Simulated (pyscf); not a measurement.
H₃Sn–SnH₃ + methyl (CH₃•) → H₃C–SnH₃ + SnH₃•, a substitution at Sn (doublet surface; Sn–Sn broken, C–Sn formed). Structures and frequencies: ωB97X-D3(BJ)/def2-SVP in PySCF. Energies in kcal/mol from the separated reactants.

Small-basis levels: PySCF, no dispersion term, spherical d functions. GFN2-xTB: tblite. Open shells are spin-unrestricted. 

| level | barrier | reaction energy |
|---|---|---|
| HF/6-31G*+LANL2DZ | 24.3 | -8.1 |
| SVWN5/6-31G*+LANL2DZ | -11.7 | -21.6 |
| BP86/6-31G*+LANL2DZ | -0.1 | -15.9 |
| PBE/6-31G*+LANL2DZ | -1.9 | -15.8 |
| B3LYP/6-31G*+LANL2DZ | 5.2 | -16.2 |
| M06-2X/6-31G*+LANL2DZ | 3.5 | -16.8 |
| B3LYP/6-311+G**+LANL2DZ | 7.0 | -14.6 |
| B3LYP/def2-SVP | 6.6 | -10.8 |
| GFN2-xTB | -1.8 | -12.8 |
| ωB97M-D3(BJ)/def2-TZVP | 8.1 | -12.6 |

Against the last row the barrier runs from -19.8 (SVWN5/6-31G*+LANL2DZ) to +16.1 kcal/mol (HF/6-31G*+LANL2DZ). At SVWN5/6-31G*+LANL2DZ, BP86/6-31G*+LANL2DZ (barely), PBE/6-31G*+LANL2DZ and GFN2-xTB this geometry lies under one side, so the entry may be no barrier of that level: it is a single point on another level's saddle. ωB97M-D3(BJ)/def2-TZVP has limits of its own. One saddle was located; it need not be the lowest between these sides. The angle at the attacked Sn is 180°. In the def2 sets elements past Kr carry core potentials, without spin-orbit coupling.
